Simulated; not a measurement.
System: C3H11NSi (charge 0, singlet). SMILES: CC[SiH2]NC
Structure (B3LYP-D3(BJ)/def2-TZVP minimum search):
```xyz
16

C     -2.0073     1.0107     0.0730
C     -1.3238    -0.1586     0.7904
Si     0.0142    -1.0040    -0.2187
N      1.2194     0.1293    -0.7037
C      2.0493     0.8779     0.2280
H     -2.4945     0.6789    -0.8466
H     -2.7693     1.4792     0.6997
H     -1.2830     1.7779    -0.2051
H     -0.8862     0.1801     1.7356
H     -2.0578    -0.9227     1.0685
H     -0.5355    -1.5675    -1.4773
H      0.5462    -2.1303     0.6049
H      1.6503    -0.0045    -1.6047
H      2.9293     0.3223     0.5760
H      1.4631     1.1459     1.1091
H      2.3940     1.8121    -0.2216
```


Property: enthalpy of formation at 298 K (from the atomisation energy, B3LYP-D3(BJ)/def2-TZVP harmonic zero-point and thermal terms from the program, and the atoms' enthalpies of formation in the G2/97 table, which holds older values for B and Si; no spin-orbit terms, and no core term in the frozen-core levels), in kJ/mol. Valence correlation only, unless marked. UHF or UKS for open shells. Spin-orbit coupling is left out. Non-relativistic. The coupled-cluster limit lacks core correlation, which all-electron functionals hold. Basis-set limits of correlation are two-point, X^-3; Hartree-Fock from the larger set. [CCSD(T)-MP2]/basis is that difference in the basis named.

| level | program | enthalpy of formation at 298 K (kJ/mol) | minus last row |
|---|---|---|---|
| HF/STO-3G | unnamed code | 282.5 | 385.7 |
| HF/cc-pV(Q+d)Z | unnamed code | 1374.2 | 1477.4 |
| PBE/def2-TZVPD | unnamed code | -132.7 | -29.5 |
| revPBE-D3(BJ)/def2-TZVPD | unnamed code + dftd3 | -35.5 | 67.7 |
| r2SCAN/def2-TZVPD | unnamed code | -81.9 | 21.3 |
| r2SCAN-D4/def2-TZVPD | unnamed code + dftd4 | -90.2 | 13.0 |
| B3LYP-D3(BJ)/def2-TZVPD | unnamed code + dftd3 | -121.4 | -18.2 |
| PBE0/6-31G* | unnamed code | -60.5 | 42.7 |
| r2SCANh-D4/def2-TZVPD | unnamed code + dftd4 | -70.2 | 33.0 |
| r2SCANh/def2-TZVPD | unnamed code | -61.5 | 41.7 |
| LC-wPBE/def2-TZVPD | unnamed code | -75.4 | 27.8 |
| RPA@PBE/cc-pV(T+d)Z | unnamed code | 231.4 | 334.6 |
| SCS-MP2/6-31G* | unnamed code | 476.2 | 579.4 |
| SCS-MP2/aug-cc-pV(T+d)Z | unnamed code | -43.2 | 60.0 |
| SCS-MP2/cc-pV(T+d)Z | unnamed code | -10.6 | 92.6 |
| CCSD/6-31G* | unnamed code | 523.2 | 626.4 |
| CCSD(T)/STO-3G | unnamed code | -362.1 | -258.9 |
| CCSD(T)/aug-cc-pV(D+d)Z | unnamed code | 280.7 | 383.9 |
| RI-MP2/CBS(cc-pV(T+d)Z,cc-pV(Q+d)Z)+[CCSD(T)-MP2]/cc-pV(D+d)Z | unnamed code | -111.2 | -8.0 |
| RI-MP2/CBS(aug-cc-pV(T+d)Z,aug-cc-pV(Q+d)Z)+[CCSD(T)-MP2]/aug-cc-pV(T+d)Z | unnamed code | -109.3 | -6.1 |
| CCSD(T)/CBS(cc-pV(T+d)Z,cc-pV(Q+d)Z) | unnamed code | -103.2 | 0.0 |
